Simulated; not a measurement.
C₂H₆S, charge -1, doublet, at the geometry of the source list (a state made from the parent by changing its charge; the spin is typed, not shown lowest) (a gas-phase anion, which may not be bound at this level). Base run: B3LYP/6-31G.

The program was given this input:
Input:
```yaml
crystal:
  periodic: [false, false, false]
  atoms:
    - {symbol: C, position_ang: [-0.79640000, 0.53010000, 0.05840000]}
    - {symbol: C, position_ang: [0.09700000, -0.67710000, -0.14880000]}
    - {symbol: S, position_ang: [1.71710000, -0.49070000, 0.67610000]}
    - {symbol: H, position_ang: [-1.76070000, 0.36040000, -0.41580000]}
    - {symbol: H, position_ang: [-0.34760000, 1.42080000, -0.37700000]}
    - {symbol: H, position_ang: [-0.95460000, 0.70670000, 1.11970000]}
    - {symbol: H, position_ang: [-0.33710000, -1.56940000, 0.30160000]}
    - {symbol: H, position_ang: [0.27990000, -0.86670000, -1.20670000]}
    - {symbol: H, position_ang: [2.10240000, 0.58600000, -0.00740000]}
basis:
  gaussian:
    orbitals: 6-31G
hamiltonian:
  xc: b3lyp
total_charge: -1
magnetization: {spin_polarized: true, initial_magnetization: 1}
```

The base run was repeated with changes; each row names its change, and settings that it needs were set with it.

```
change                                                        ΔE vs base (kcal/mol)
------------------------------------------------------------  ---------------------
base                                                                          0.000
forces = on                                                                   0.000
lower_state_search = light                                                    0.000
final_grid = 14, 28, 59                                                       0.000
final_grid = 4, 8, 17                                                        -0.029
lower_state_search = full                                                     0.000
fitting.mean_field = cc-pVTZ-JKFIT                                           -0.046
lower_state_search = off                                                      0.000
point_charge = charge:1.0 position_ang:1.6331, 0.102, 4.9175                  -77.2
point_charge = charge:-1.0 position_ang:2.579, 3.294, -3.059                  58.80
fitting.mean_field = def2-universal-JKFIT                                    -0.023
```

A gas-phase anion may not be bound at this level; its values then depend on the basis.
